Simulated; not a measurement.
Zinc-blende InP: surface energy of the (110) face (lowest termination tried) by level of theory

No measured value is used here.

```
level (code)     value (J/m²)
---------------  ------------
PBE             0.58
PBEsol          0.69
r²SCAN          0.72
```

Computed faces are unreconstructed. Each level is taken at its own relaxed cell. The program's density-functional and Hartree–Fock values are scalar-relativistic unless marked +SOC, with PAW data made under PBE.

The program is a quantum-chemistry and plane-wave code.
